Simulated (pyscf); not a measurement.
**Concerted two-bond exchange: O=Si(OH)–OH + HF → O=Si(OH)–OH + HF**

Gas phase, singlet surface, charge 0. Bonds broken: O3–H5, F7–H8. Bonds formed: O1–H8, H5–F7. PySCF, gas phase, ωB97X-D3(BJ)/def2-SVP geometries. MP2 and CC: frozen core, UHF for open shells. ΔMP2 is the change of the MP2 total energy from the triple- to the quadruple-zeta basis.

Transition state (Å):

```xyz
8

O     -1.2914     0.0424     1.2540
Si    -0.1024    -0.1907     0.2368
O      0.9604    -1.2975     0.5974
O      0.0357     0.6622    -1.1241
H      0.5159    -1.6418     1.5881
H     -0.6264     1.3351    -1.3255
F     -0.3065    -1.6644     2.5524
H     -1.0080    -0.7323     2.0287
```

One imaginary mode, 1096i cm⁻¹; descent along it reached the two sides named, in the forms told below.

| bond | change | reactant side (Å) | saddle | product side |
|---|---|---|---|---|
| O3–H5 | breaks | 0.981 | 1.139 | 1.593 |
| F7–H8 | breaks | 0.968 | 1.279 | 1.880 |
| O1–H8 | forms | 1.606 | 1.132 | 0.982 |
| H5–F7 | forms | 1.895 | 1.268 | 0.970 |

Electronic energies relative to the separated reactants (eV):

| level | barrier | reaction energy | reverse barrier |
|---|---|---|---|
| ωB97X-D3(BJ)/def2-TZVP | -0.28 | 0.00 | -0.28 |
| PBE/def2-TZVP | -0.46 | 0.00 | -0.46 |
| r²SCAN/def2-TZVP | -0.44 | 0.00 | -0.44 |
| B3LYP-D3(BJ)/def2-TZVP | -0.32 | 0.00 | -0.32 |
| PBE0-D3(BJ)/def2-TZVP | -0.38 | 0.00 | -0.38 |
| M06-2X/def2-TZVP | -0.35 | 0.00 | -0.35 |
| ωB97M-D3(BJ)/def2-TZVP | -0.27 | 0.00 | -0.27 |
| HF/def2-TZVP | 0.31 | 0.00 | 0.31 |
| MP2/def2-QZVPP | -0.15 | 0.00 | -0.15 |
| CCSD/def2-TZVPP | -0.07 | 0.00 | -0.07 |
| CCSD(T)/def2-TZVPP | -0.15 | 0.00 | -0.15 |
| CCSD(T)/def2-TZVPP + ΔMP2(QZVPP) | -0.13 | 0.00 | -0.13 |

With CCSD(T)/def2-TZVPP + ΔMP2(QZVPP) energies and thermal terms (ideal gas, 1 atm, RRHO with modes under 100 cm⁻¹ raised to 100, one conformer, R ln 2 for chiral ones without a mode under 150 cm⁻¹), in eV:

```
T (K)    ΔH‡   ΔG‡    ΔH    ΔG
-----  -----  ----  ----  ----
298    -0.22  0.22  0.00  0.00
600    -0.26  0.68  0.00  0.00
900    -0.26  1.16  0.00  0.00
1200   -0.24  1.62  0.00  0.00
```

On the reactant side the descent ends in a bound adduct, 0.71 eV under the separated species and 0.44 eV under the saddle at ωB97X-D3(BJ)/def2-TZVP. On the product side the descent ends in a bound adduct, 0.68 eV under the separated species and 0.40 eV under the saddle at ωB97X-D3(BJ)/def2-TZVP. At ωB97X-D3(BJ)/def2-TZVP, PBE, r²SCAN, B3LYP-D3(BJ), PBE0-D3(BJ), M06-2X, ωB97M-D3(BJ)/def2-TZVP, MP2, CCSD, CCSD(T), CCSD(T) the saddle lies under the separated reactants, which points to a path from their complex (located at ωB97X-D3(BJ) alone). At ωB97X-D3(BJ)/def2-TZVP, PBE, r²SCAN, B3LYP-D3(BJ), PBE0-D3(BJ), M06-2X, ωB97M-D3(BJ)/def2-TZVP, MP2, CCSD, CCSD(T), CCSD(T) the saddle lies under the separated products, which points to a path from their complex (located at ωB97X-D3(BJ) alone). One saddle was located; it need not be the lowest between these sides. The CCSD(T) − MP2 part came from the unnamed code, without density fitting, on the same reference.
